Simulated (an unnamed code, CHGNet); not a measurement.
For chalcopyrite AgInS₂, the machine-learned potential CHGNet 0.3.0 (trained on PBE and PBE+U data) gives:

- equilibrium lattice constant a = 5.899 Å
- lattice parameter c = 11.610 Å

Problem. What does r²SCAN+rVV10 (unnamed code, PAW) give for the same quantities?

Solution. 
- lattice constant a: 5.867 Å (falls by 0.5 %)
- lattice parameter c: 11.266 Å (decreases by 3.0 %)

Changes are worked out from the printed values.

Unless a cell is named, each level is at its own relaxed cell (CHGNet 0.3.0 25.25, r²SCAN+rVV10 24.24 Å³/atom).

Caveats: the relaxation could not lower the start's symmetry, so the cell can be a saddle point above a distorted one (CHGNet 0.3.0). The unnamed code's density-functional and Hartree–Fock values are scalar-relativistic unless marked +SOC, with PAW data made under PBE.
